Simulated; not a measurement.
**Structure relaxation of Zr₃Ru**

These are results of DFT PBE, scalar-relativistic, plane waves, PAW, not measurements. Cutoff 420 eV, Γ-centred k mesh, Gaussian smearing, no spin polarisation in the final step.

The start puts Zr₃Ru on the TiAl3 (D0_22) structure type (I4/mmm, No. 139), with Ru in place of Ti, Zr in place of Al, at a guessed volume.

```yaml
crystal:
  lattice:
    - [-1.90699, 1.90699, 4.25977]
    - [1.90699, -1.90699, 4.25977]
    - [1.90699, 1.90699, -4.25977]
  atoms:
    - { symbol: Zr, position: [0.50000, 0.50000, 0.00000] }
    - { symbol: Zr, position: [0.25000, 0.75000, 0.50000] }
    - { symbol: Zr, position: [0.75000, 0.25000, 0.50000] }
    - { symbol: Ru, position: [0.00000, 0.00000, 0.00000] }
```

Cell and atoms relax at zero pressure; the relaxation can't lower the symmetry of the start. After a coarse first stage the cell is made exact in the group found at 0.06 Å.

Formation energies are uncorrected and refer to the elements' standard structures at the same level.

**Question.** Describe the relaxed structure.

**Answer.** It keeps I4/mmm (No. 139). The result has the TiAl3 (D0_22) structure. Conventional cell: a = 3.961 Å, c = 10.208 Å. Zr on Wyckoff site b (1 atom of the primitive cell) has 4 Ru at 2.80 Å and 8 Zr at 3.23 Å; Zr on Wyckoff site d (2 atoms of the primitive cell) is coordinated by 4 Zr at 2.80 Å, 4 Ru at 3.23 Å and 4 Zr at 3.23 Å; Ru has 4 Zr at 2.80 Å and 8 Zr at 3.23 Å.

Space group I4/mmm (No. 139). a = 3.961 Å, b = 3.961 Å, c = 10.208 Å, α = 90.00°, β = 90.00°, γ = 90.00°
```csv
atom,site,symmetry,x,y,z
Zr,2b,4/mmm,0.5000,0.5000,0.0000
Zr,4d,-4m2,0.5000,0.0000,0.2500
Ru,2a,4/mmm,0.0000,0.0000,0.0000
```

**Question.** What are its volume, energy, density and gap?

**Answer.** The volume per atom is 20.02 Å³. The density is 7.77 g/cm³ and the energy over the elements is -0.08 eV/atom. The gap on the 16×16×16 mesh is 0 eV (a metal).

The final run used a 16×16×16 mesh on its 4-atom cell and 0.10 eV smearing. The k mesh leaves about 4 meV/atom of noise in metals. Symmetry constrained the relaxation, so the result can be a saddle point.

Cost: 3 runs of about 6.1 core-minutes in all, on Arm Neoverse V2 (shared hosts).